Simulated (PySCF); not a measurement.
Identify the unknown among the candidates.

All candidates are C5H10.

- 13C NMR: chemical shifts (computed TMS as zero) by class: 28.9 (5 C) ppm [GIAO PBE0/pcSseg-1]
- Couplings: largest of the computed one-bond spin–spin couplings (means over like bonds): 13C–1H +134.5 (×10), 13C–13C +33.1 (×5) Hz [B3LYP/pcJ-1, spin–dipole term left out]
- 1H NMR: chemical shifts (computed TMS as zero) by class: 1.59 (10 H) ppm [GIAO PBE0/pcSseg-1]
- Rotational structure: rotational constants A, B, C: 6.583, 6.578, 3.811 GHz [GFN2-xTB]
- Dipole: 0.02 D [PBE0/pcSseg-1]

Gas-phase values; electronic properties from PySCF, density fitting. Levels stand in brackets. The structure is a single GFN2-xTB conformer in the gas phase; no vibrational or solvent corrections. NMR values are class means; diastereotopic atoms form classes of their own.

Task: Which candidate is it?
A. `C=C(C)CC`
B. `C1CCCC1`
C. `CC=C(C)C`
D. `C=CC(C)C`
E. `C[C@@H]1C[C@@H]1C`

Result: B. It is `C1CCCC1`. Numbering: `[CH2:1]1[CH2:2][CH2:3][CH2:4][CH2:5]1`. Its formula, C5H10, gives 1 degree of unsaturation: 1 ring and 0 π bonds in the structure found. 5 carbons fall into 1 class: ring CH2 carbon [C1/C2/C3/C4/C5] (28.9 ppm, 5 C, up to 6.2 ppm apart in this geometry). All hydrogens form one class (1.59 ppm): methylene hydrogen. The couplings run between: +134.5 Hz, ring CH2 carbon [C1] and its hydrogen (with 9 like pairs); +33.1 Hz, ring CH2 carbon [C1] and ring CH2 carbon [C2] (with 4 like pairs). The optimised geometry has point group C2 and is an asymmetric top.

The others, at the same levels:
- `C=C(C)CC` fails: it has 5 carbon classes against 1; its computed 13C shifts are 157.4 (1 C), 116.3 (1 C), 36.5 (1 C), 24.3 (1 C), 17.6 (1 C) ppm, 1H shifts are 5.04 (1 H), 5.03 (1 H), 2.07 (2 H), 1.87 (3 H), 1.12 (3 H) ppm and rotational constant A is 7.194 GHz (against 6.583 GHz).
- `CC=C(C)C` fails: it has 5 carbon classes against 1; its computed 13C shifts are 138.1 (1 C), 126.9 (1 C), 29.3 (1 C), 18.9 (1 C), 17.0 (1 C) ppm, 1H shifts are 5.53 (1 H), 1.78 (3 H), 1.75 (3 H), 1.72 (3 H) ppm and rotational constant A is 8.161 GHz (against 6.583 GHz).
- `C=CC(C)C` fails: it has 4 carbon classes against 1; its computed 13C shifts are 155.8 (1 C), 118.4 (1 C), 40.3 (1 C), 25.4 (2 C) ppm, 1H shifts are 5.95 (1 H), 5.37 (1 H), 5.13 (1 H), 2.13 (1 H), 1.05 (6 H) ppm and rotational constant A is 7.615 GHz (against 6.583 GHz).
- `C[C@@H]1C[C@@H]1C` fails: it has 3 carbon classes against 1; its computed 13C shifts are 15.7 (2 C), 15.0 (1 C), 12.8 (2 C) ppm, 1H shifts are 1.10 (6 H), 0.71 (2 H), 0.64 (1 H), -0.48 (1 H) ppm and rotational constant A is 7.155 GHz (against 6.583 GHz).

Each candidate is one conformer, not necessarily the lowest. The conformers computed, where there is a choice (atom-mapped SMILES and torsion angles):
- `[CH2:1]=[C:2]([CH3:3])[CH2:4][CH3:5]`: C1–C2–C4–C5 103°
- `[CH2:1]=[CH:2][CH:3]([CH3:4])[CH3:5]`: C1–C2–C3–C4 -119°

Timing: 9 timed runs behind this (inputs of 15 atoms) took 9.1 to 28 s of wall time each (median 15 s), on one thread (processor not recorded). Of these: PBE0/pcSseg-1 NMR shielding (5 runs), 9.1 to 28 s each; B3LYP/pcJ-1 indirect spin-spin coupling, 25 s. This isn't a like-for-like benchmark.
